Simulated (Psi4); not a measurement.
# AlSiH4Cl (SMILES [SiH3][AlH][Cl]): CCSD(T)/aug-cc-pVDZ, part 2 of 2

Psi4 1.11. The steps go on from the part before.

### 3 The distorted shape, same level

File job.in:

```
memory 1600 mb

molecule mol {
  0 1
  Si
  Al 1 2.44613
  Cl 2 2.1043 1 116.23486
  H 1 1.489843 2 110.21099 3 59.01049
  H 1 1.489859 4 107.81334 2 120.29884
  H 1 3.2766 4 108.15633 5 116.71558
  H 2 1.580664 3 116.26652 1 -179.98707
  symmetry c1
  no_reorient
  no_com
}

set {
  basis           aug-cc-pVDZ
  puream          true
  e_convergence   1e-09
  d_convergence   1e-08
  scf_type        pk
  num_frozen_docc 15
}

energy_value = energy('ccsd(t)')
```

Command:

```
$ psi4 job.in job.out -n 1
```

job.out:

```text
Psi4 1.11 release

   => Loading Basis Set <=

    Name: AUG-CC-PVDZ
    Role: ORBITAL
    Keyword: BASIS

         ---------------------------------------------------------
                                   SCF
                              RHF Reference
                        1 Threads,   1525 MiB Core
         ---------------------------------------------------------

  ==> Geometry <==

    Molecular point group: c1
    Full point group: C1

    Geometry (in Angstrom), charge = 0, multiplicity = 1:

       Center              X                  Y                   Z               Mass
    ------------   -----------------  -----------------  -----------------  -----------------
         SI           0.000110620343     0.671753372110    -1.971267854779    27.976926534650
         AL           0.000110620343     0.671753372110     0.474862145221    26.981538530000
         CL           0.000110620343    -1.215781804962     1.405071500858    34.968852682000
         H           -1.198434135035    -0.048106345170    -2.485976142495     1.007825032230
         H            1.209275629004    -0.030606950341    -2.485359091000     1.007825032230
         H           -0.021142545751     3.705423711729    -3.209209748994     1.007825032230
         H            0.000430498439     1.925801596318     1.437079184113     1.007825032230

  Running in c1 symmetry.

  Rotational constants: A =      0.40622  B =      0.06310  C =      0.05567 [cm^-1]
  Rotational constants: A =  12178.06308  B =   1891.65615  C =   1668.92023 [MHz]
  Nuclear repulsion =  161.014243645709286

  Charge       = 0
  Multiplicity = 1
  Electrons    = 48
  Nalpha       = 24
  Nbeta        = 24

  ==> Algorithm <==

  SCF Algorithm Type is PK.
  DIIS enabled.
  MOM disabled.
  Fractional occupation disabled.
  Guess Type is SAD.
  Energy threshold   = 1.00e-09
  Density threshold  = 1.00e-08
  Integral threshold = 1.00e-12

  ==> Primary Basis <==

  Basis Set: AUG-CC-PVDZ
    Blend: AUG-CC-PVDZ
    Number of shells: 53
    Number of basis functions: 117
    Number of Cartesian functions: 123
    Spherical Harmonics?: true
    Max angular momentum: 2

  ==> Integral Setup <==

  Using in-core PK algorithm.
   Calculation information:
      Number of atoms:                   7
      Number of AO shells:              53
      Number of primitives:            187
      Number of atomic orbitals:       123
      Number of basis functions:       117

      Integral cutoff                 1.00e-12
      Number of threads:                 1

  Performing in-core PK
  Using 47658312 doubles for integral storage.
  We computed 987178 shell quartets total.
  Whereas there are 1024596 unique shell quartets.

  ==> DiskJK: Disk-Based J/K Matrices <==

    J tasked:                  Yes
    K tasked:                  Yes
    wK tasked:                  No
    Memory [MiB]:             1144
    Schwarz Cutoff:          1E-12

  Minimum eigenvalue in the overlap matrix is 5.9991833024E-04.
  Reciprocal condition number of the overlap matrix is 7.7250600186E-05.
    Using symmetric orthogonalization.

  ==> Pre-Iterations <==

  SCF Guess: Superposition of Atomic Densities via on-the-fly atomic UHF (no occupation information).

   -------------------------
    Irrep   Nso     Nmo
   -------------------------
     A        117     117
   -------------------------
    Total     117     117
   -------------------------

  ==> Iterations <==

                        Total Energy        Delta E     RMS |[F,P]|

   @RHF iter SAD:  -991.70655623223070   -9.91707e+02   0.00000e+00
   @RHF iter   1:  -992.45740528440035   -7.50849e-01   2.05319e-03 DIIS/ADIIS
   @RHF iter   2:  -992.53391447678359   -7.65092e-02   1.32015e-03 DIIS/ADIIS
   @RHF iter   3:  -992.55887481638047   -2.49603e-02   2.76342e-04 DIIS/ADIIS
   @RHF iter   4:  -992.56128019354628   -2.40538e-03   8.06685e-05 DIIS
   @RHF iter   5:  -992.56141410803184   -1.33914e-04   1.49899e-05 DIIS
   @RHF iter   6:  -992.56142340027918   -9.29225e-06   4.95516e-06 DIIS
   @RHF iter   7:  -992.56142405320952   -6.52930e-07   1.16880e-06 DIIS
   @RHF iter   8:  -992.56142410309144   -4.98819e-08   3.08775e-07 DIIS
   @RHF iter   9:  -992.56142410713562   -4.04418e-09   8.71450e-08 DIIS
   @RHF iter  10:  -992.56142410743610   -3.00474e-10   2.32627e-08 DIIS
   @RHF iter  11:  -992.56142410745861   -2.25100e-11   6.27133e-09 DIIS
  Energy and wave function converged.

  ==> Post-Iterations <==

    Orbital Energies [Eh]
    ---------------------

    Doubly Occupied:

       1A   -104.840331     2A    -68.864375     3A    -58.556369
       4A    -10.568468     5A     -8.035369     6A     -8.033370
       7A     -8.033154     8A     -6.206269     9A     -4.966960
      10A     -4.311831    11A     -4.311002    12A     -4.310660
      13A     -3.281783    14A     -3.280398    15A     -3.278777
      16A     -1.100053    17A     -0.737214    18A     -0.596469
      19A     -0.526289    20A     -0.507044    21A     -0.489839
      22A     -0.489137    23A     -0.423741    24A     -0.293882

    Virtual:

      25A     -0.046554    26A      0.001639    27A      0.028798
      28A      0.029658    29A      0.037704    30A      0.039751
      31A      0.064227    32A      0.074441    33A      0.075905
      34A      0.087998    35A      0.089074    36A      0.101474
      37A      0.110904    38A      0.116665    39A      0.130918
      40A      0.135071    41A      0.138705    42A      0.158652
      43A      0.167309    44A      0.168994    45A      0.172900
      46A      0.178072    47A      0.203643    48A      0.220097
      49A      0.236523    50A      0.243460    51A      0.270855
      52A      0.271013    53A      0.282831    54A      0.305938
      55A      0.311080    56A      0.337461    57A      0.344767
      58A      0.350991    59A      0.365403    60A      0.373500
      61A      0.392431    62A      0.406807    63A      0.411158
      64A      0.412799    65A      0.420780    66A      0.446996
      67A      0.456449    68A      0.474064    69A      0.483792
      70A      0.487058    71A      0.502168    72A      0.527608
      73A      0.544621    74A      0.576097    75A      0.585221
      76A      0.594419    77A      0.629874    78A      0.642011
      79A      0.645452    80A      0.677675    81A      0.681112
      82A      0.717362    83A      0.718314    84A      0.731578
      85A      0.747149    86A      0.780284    87A      0.796733
      88A      0.871859    89A      0.901185    90A      0.920652
      91A      0.961205    92A      0.965960    93A      0.968849
      94A      1.005922    95A      1.063831    96A      1.168694
      97A      1.189774    98A      1.247872    99A      1.349644
     100A      1.435267   101A      1.438606   102A      1.461568
     103A      1.490497   104A      1.511486   105A      1.589864
     106A      1.805349   107A      1.877428   108A      1.881467
     109A      1.906144   110A      1.934402   111A      1.946150
     112A      1.956541   113A      1.977146   114A      2.050757
     115A      2.141581   116A      2.148508   117A      2.260064

    Final Occupation by Irrep:
              A
    DOCC [    24 ]
    NA   [    24 ]
    NB   [    24 ]

  @RHF Final Energy:  -992.56142410745861

   => Energetics <=

    Nuclear Repulsion Energy =            161.0142436457092856
    One-Electron Energy =               -1695.0657696657992801
    Two-Electron Energy =                 541.4901019126314168
    Total Energy =                       -992.5614241074586062

Computation Completed

Properties will be evaluated at   0.000000,   0.000000,   0.000000 [a0]

Properties computed using the SCF density matrix

 Multipole Moments:

 ------------------------------------------------------------------------------------
     Multipole            Electronic (a.u.)      Nuclear  (a.u.)        Total (a.u.)
 ------------------------------------------------------------------------------------

 L = 1.  Multiply by 2.5417464519 to convert [e a0] to [Debye]
 Dipole X            :          0.0200307           -0.0094548            0.0105760
 Dipole Y            :         -6.7784223            5.7099254           -1.0684970
 Dipole Z            :          8.7029819           -8.0914149            0.6115670
 Magnitude           :                                                    1.2311831

 ------------------------------------------------------------------------------------

	total time  =         12 seconds =       0.20 minutes
 MINTS: Wrapper to libmints.

   Calculation information:
      Number of threads:                 1
      Number of atoms:                   7
      Number of AO shells:              53
      Number of SO shells:              53
      Number of primitives:            187
      Number of atomic orbitals:       123
      Number of basis functions:       117

      Number of irreps:                  1
      Integral cutoff                 1.00e-12
      Number of functions per irrep: [ 117 ]

 OEINTS: Overlap, kinetic, potential, dipole, and quadrupole integrals
         stored in file 35.

      Computing two-electron integrals...done
      Computed 19326723 non-zero two-electron integrals.
        Stored in file 33.

	Wfn Parameters:
	--------------------
	Wavefunction         = CCSD_T
	Number of irreps     = 1
	Number of MOs        = 117
	Number of active MOs = 102
	AO-Basis             = NONE
	Semicanonical        = false
	Reference            = RHF
	Print Level          = 1

	IRREP	# MOs	# FZDC	# DOCC	# SOCC	# VIRT	# FZVR
	-----	-----	------	------	------	------	------
	 A	   117	    15	    9	    0	    93	    0
	Transforming integrals...
	IWL integrals will be deleted.
	(OO|OO)...
	Presorting SO-basis two-electron integrals.
	Sorting File: SO Ints (nn|nn) nbuckets = 1
	Constructing frozen core operators
	Starting first half-transformation.
	Sorting half-transformed integrals.
	First half integral transformation complete.
	Starting second half-transformation.
	Two-electron integral transformation complete.
	(OO|OV)...
	Starting second half-transformation.
	Two-electron integral transformation complete.
	(OO|VV)...
	Starting second half-transformation.
	Two-electron integral transformation complete.
	(OV|OO)...
	Starting first half-transformation.
	Sorting half-transformed integrals.
	First half integral transformation complete.
	Starting second half-transformation.
	Two-electron integral transformation complete.
	(OV|OV)...
	Starting second half-transformation.
	Two-electron integral transformation complete.
	(OV|VV)...
	Starting second half-transformation.
	Two-electron integral transformation complete.
	(VV|OO)...
	Starting first half-transformation.
	Sorting half-transformed integrals.
	First half integral transformation complete.
	Starting second half-transformation.
	Two-electron integral transformation complete.
	(VV|OV)...
	Starting second half-transformation.
	Two-electron integral transformation complete.
	(VV|VV)...
	Starting second half-transformation.
	Two-electron integral transformation complete.
	Frozen core energy     =  -1108.53129338444182

	Size of irrep 0 of <ab|cd> integrals:     74.805 (MW) /    598.442 (MB)
	Total:                                    74.805 (MW) /    598.442 (MB)

	Size of irrep 0 of <ia|bc> integrals:      7.239 (MW) /     57.914 (MB)
	Total:                                     7.239 (MW) /     57.914 (MB)

	Size of irrep 0 of tijab amplitudes:       0.701 (MW) /      5.605 (MB)
	Total:                                     0.701 (MW) /      5.605 (MB)

	Nuclear Rep. energy          =    161.01424364570929
	SCF energy                   =   -992.56142410745861
	One-electron energy          =    -79.76141384781639
	Two-electron energy          =     34.71703947908593
	Reference energy             =   -992.56142410746293

	total time  =         12 seconds =       0.20 minutes
            **************************
            *                        *
            *        CCENERGY        *
            *                        *
            **************************

    Nuclear Rep. energy (wfn)     =  161.014243645709286
    SCF energy          (wfn)     = -992.561424107458606
    Reference energy    (file100) = -992.561424107462926

    Input parameters:
    -----------------
    Wave function   =     CCSD_T
    Reference wfn   =     RHF
    Brueckner       =     No
    Memory (Mbytes) =     1600.0
    Maxiter         =     50
    R_Convergence   =     1.0e-07
    E_Convergence   =     1.0e-09
    Restart         =     Yes
    DIIS            =     Yes
    AO Basis        =     NONE
    ABCD            =     NEW
    Cache Level     =     2
    Cache Type      =     LOW
    Print Level     =     1
    Num. of threads =     1
    # Amps to Print =     10
    Print MP2 Amps? =     No
    Analyze T2 Amps =     No
    Print Pair Ener =     No
    Local CC        =     No
    SCS-MP2         =     False
    SCSN-MP2        =     False
    SCS-CCSD        =     False

MP2 correlation energy -0.3384472083694898
                Solving CC Amplitude Equations
                ------------------------------
  Iter             Energy              RMS        T1Diag      D1Diag    New D1Diag    D2Diag
  ----     ---------------------    ---------   ----------  ----------  ----------   --------
     0        -0.338447208369490    0.000e+00    0.000000    0.000000    0.000000    0.248593
     1        -0.380675026352471    1.436e-01    0.020272    0.081055    0.081055    0.336499
     2        -0.404041724338778    8.681e-02    0.028202    0.113243    0.113243    0.434307
     3        -0.415230257948791    5.207e-02    0.042359    0.172993    0.172993    0.510486
     4        -0.413818934871810    1.869e-02    0.045085    0.184717    0.184717    0.534709
     5        -0.414474953915607    7.119e-03    0.046957    0.193046    0.193046    0.543972
     6        -0.414606286731945    1.952e-03    0.047367    0.194854    0.194854    0.545193
     7        -0.414538508488594    6.561e-04    0.047287    0.194538    0.194538    0.544461
     8        -0.414554173113605    2.307e-04    0.047308    0.194640    0.194640    0.544533
     9        -0.414568106555945    9.049e-05    0.047328    0.194730    0.194730    0.544655
    10        -0.414564373736017    3.643e-05    0.047323    0.194708    0.194708    0.544627
    11        -0.414564562326030    1.454e-05    0.047323    0.194707    0.194707    0.544633
    12        -0.414563702091171    6.814e-06    0.047322    0.194705    0.194705    0.544630
    13        -0.414563567051745    2.163e-06    0.047322    0.194705    0.194705    0.544629
    14        -0.414563616474313    1.066e-06    0.047322    0.194705    0.194705    0.544629
    15        -0.414563651980814    5.395e-07    0.047322    0.194705    0.194705    0.544629
    16        -0.414563659003458    2.590e-07    0.047322    0.194705    0.194705    0.544629
    17        -0.414563663265370    1.430e-07    0.047322    0.194705    0.194705    0.544629
    18        -0.414563659247505    7.094e-08    0.047322    0.194705    0.194705    0.544629
    19        -0.414563656344072    3.166e-08    0.047322    0.194705    0.194705    0.544629
    20        -0.414563656367280    1.325e-08    0.047322    0.194705    0.194705    0.544629
    21        -0.414563656509669    6.792e-09    0.047322    0.194705    0.194705    0.544629

    Iterations converged.

    Largest TIA Amplitudes:
              8   0         0.1717868988
              8  19         0.0380377494
              8  67         0.0294661891
              8  34        -0.0236074073
              8  40         0.0219914339
              8  13        -0.0206977927
              8  22         0.0195743372
              8  12        -0.0194153972
              8   4         0.0192715574
              8  28         0.0190121510

    Largest TIjAb Amplitudes:
      8   8   0   0        -0.4675204193
      8   8   0   3        -0.0673537228
      8   8   3   0        -0.0673537228
      8   8   0  19         0.0641500486
      8   8  19   0         0.0641500486
      8   8   0  12        -0.0546541635
      8   8  12   0        -0.0546541635
      8   8   0  18         0.0476024705
      8   8  18   0         0.0476024705
      8   8   0  16         0.0455762098

    SCF energy       (wfn)                    = -992.561424107458606
    Reference energy (file100)                = -992.561424107462926

    Opposite-spin MP2 correlation energy      =   -0.273941296550140
    Same-spin MP2 correlation energy          =   -0.064505911819350
    Singles MP2 correlation energy            =   -0.000000000000000
    MP2 correlation energy                    =   -0.338447208369490
      * MP2 total energy                      = -992.899871315832456

    Opposite-spin CCSD correlation energy     =   -0.350675835869665
    Same-spin CCSD correlation energy         =   -0.063887820640005
    Singles CCSD correlation energy           =    0.000000000000000
    CCSD correlation energy                   =   -0.414563656509669
      * CCSD total energy                     = -992.975987763972626

            **************************
            *                        *
            *        CCTRIPLES       *
            *                        *
            **************************

    Wave function   =    CCSD_T
    Reference wfn   =      RHF

    Nuclear Rep. energy (wfn)                =  161.014243645709286
    SCF energy          (wfn)                = -992.561424107458606
    Reference energy    (file100)            = -992.561424107462926
    CCSD energy         (file100)            =   -0.414563656509669
    Total CCSD energy   (file100)            = -992.975987763972626

    Number of ijk index combinations:              165
    Approx. words needed per explicit thread:         3217428
    Number of threads for explicit ijk threading:    1

    MKL num_threads set to 1 for explicit threading.

    (T) energy                                =   -0.020729975878659
      * CCSD(T) total energy                  = -992.996717739851306

    Psi4 run time: 0:01:03.95
```

Run time: 65 s. Hardware: 1 thread of INTEL XEON PLATINUM 8581C at 2.10GHz (Emerald Rapids), shared host; peak memory 1.3 GiB.

### 4 Results

The summary covers parts 1 to 2.

At CCSD(T)/aug-cc-pVDZ, 15 core orbitals frozen:

```
                                                          quantity          value
                                         first shape: total energy  -993.12495 Eh
                  first shape: HOMO energy (Hartree–Fock orbitals)      -10.39 eV
                  first shape: LUMO energy (Hartree–Fock orbitals)        0.42 eV
                first shape: HOMO–LUMO gap (Hartree–Fock orbitals)       10.82 eV
         first shape: correlation energy (15 core orbitals frozen)     -378.6 mEh
                                       first shape: (T) correction      -9.84 mEh
                                        first shape: T1 diagnostic          0.012
                                     distorted shape: total energy  -992.99672 Eh
              distorted shape: HOMO energy (Hartree–Fock orbitals)       -8.00 eV
              distorted shape: LUMO energy (Hartree–Fock orbitals)       -1.27 eV
            distorted shape: HOMO–LUMO gap (Hartree–Fock orbitals)        6.73 eV
     distorted shape: correlation energy (15 core orbitals frozen)     -435.3 mEh
                                   distorted shape: (T) correction     -20.73 mEh
                                    distorted shape: T1 diagnostic          0.047
energy change with the Si1–H6 bond stretched from 1.489 to 3.277 Å       3.489 eV
```

**Reading.** With the Si1–H6 bond stretched from 1.489 to 3.277 Å the energy rises by 3.49 eV (337 kJ/mol). The first shape isn't relaxed at this level, so the change isn't measured from a minimum. The triples (first shape) make up 2.6 % of the correlation energy. The T1 diagnostic (distorted shape) of 0.047 is above the customary mark for such species, so a single reference may not serve. The triples (distorted shape) make up 4.8 % of the correlation energy.
